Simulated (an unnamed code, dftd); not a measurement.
Species: C2H2F, charge 0, doublet. C2H2F (SMILES C=[C]F, doublet).
B3LYP-D3(BJ)/def2-TZVP minimum from the unnamed code:
```xyz
5

C     -0.0030     0.4279    -0.0061
C      1.2000    -0.0902     0.0004
F     -1.1765    -0.1568     0.0031
H      1.3403    -1.1676     0.0158
H      2.0667     0.5527    -0.0094
```
Charge 0, spin multiplicity 2.

Quantity: enthalpy of formation at 298 K (by atomisation, with harmonic B3LYP-D3(BJ) thermal terms and the atoms' measured values of the G2/97 table; no spin-orbit terms), in kcal/mol. Open shells are spin-unrestricted; no spin-orbit coupling. Correlated methods leave the cores frozen. Rows without X2C or -DK are non-relativistic. CBS(X,Y): correlation extrapolated as X^-3, Hartree-Fock from the larger set (Q,5: extrapolated as (X+1)exp(-9√X)). A bracket is a step between two methods taken in the basis named. The functionals are non-relativistic, so their misses hold any scalar relativity. Double hybrids freeze cores in their MP2 part. '+ core + X2C': CCSD(T) terms for core correlation (cc-pwCVTZ) and scalar relativity (cc-pVTZ-DK). For partners of very few electrons the exact lower level stands in for a higher one. The UHF reference of C2H2F (C=[C]F, doublet) is spin-contaminated (<S^2> up to 0.18 over the pure value in the sets run).

```json
[
 {"level": "HF/aug-cc-pVQZ", "program": "unnamed code", "enthalpy of formation at 298 K (kcal/mol)": "153.7", "difference against the last row": "128.1"},
 {"level": "PBE0-D4/def2-TZVPD", "program": "unnamed code + dftd4", "enthalpy of formation at 298 K (kcal/mol)": "19.0", "difference against the last row": "-6.6"},
 {"level": "CAM-B3LYP-D4/def2-TZVPD", "program": "unnamed code + dftd4", "enthalpy of formation at 298 K (kcal/mol)": "21.9", "difference against the last row": "-3.7"},
 {"level": "B2GP-PLYP-D3(BJ)/def2-TZVPD", "program": "unnamed code + dftd3", "enthalpy of formation at 298 K (kcal/mol)": "31.5", "difference against the last row": "5.9"},
 {"level": "CCSD/cc-pV5Z", "program": "unnamed code", "enthalpy of formation at 298 K (kcal/mol)": "40.1", "difference against the last row": "14.5"},
 {"level": "CCSD(T)/aug-cc-pVTZ", "program": "unnamed code", "enthalpy of formation at 298 K (kcal/mol)": "37.7", "difference against the last row": "12.1"},
 {"level": "CCSD(T)/aug-cc-pVQZ", "program": "unnamed code", "enthalpy of formation at 298 K (kcal/mol)": "31.6", "difference against the last row": "6.0"},
 {"level": "CCSDT(Q)/aug-cc-pVDZ", "program": "unnamed code", "enthalpy of formation at 298 K (kcal/mol)": "61.1", "difference against the last row": "35.5"},
 {"level": "CCSDT(Q)/cc-pVDZ", "program": "unnamed code", "enthalpy of formation at 298 K (kcal/mol)": "65.0", "difference against the last row": "39.4"},
 {"level": "CCSD(T)/CBS(cc-pVQZ,cc-pV5Z) + [CCSDT(Q) - CCSD(T)]/cc-pVDZ + core + X2C", "program": "unnamed code", "enthalpy of formation at 298 K (kcal/mol)": "25.6", "difference against the last row": "0.0"}
]
```
